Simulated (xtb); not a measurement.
H$_{2}$O$_{2}$, charge -1, doublet, at the geometry of the source list (a state made from the parent by changing its charge; the spin is typed, not shown lowest). The geometry is nearly planar trans, not the skewed minimum of neutral H$_{2}$O$_{2}$, and isn't relaxed for the anion. In this run the singly occupied level lies at about +5.7 eV: the extra electron is unbound here and held only by the small basis, so the results don't describe a stable anion.

The xtb input:
```
$ xtb mol.xyz --gfn 2 --chrg -1 --uhf 1 --etemp 10000 --json

# file mol.xyz
4

O     -0.63540000     0.00540000     0.31800000
O      0.63520000     0.01270000    -0.31820000
H     -1.23890000    -0.02600000    -0.43600000
H      1.23910000     0.00790000     0.43620000
```

### Question
Give the total energy (a free energy at this electronic temperature) at the level GFN2-xTB in xtb 6.7.1.

### Answer
-9.026421 Ha

### Question
What partial charges in atom order does GFN2-xTB give?

### Answer
O1 -0.66, O2 -0.66, H3 0.16, H4 0.16
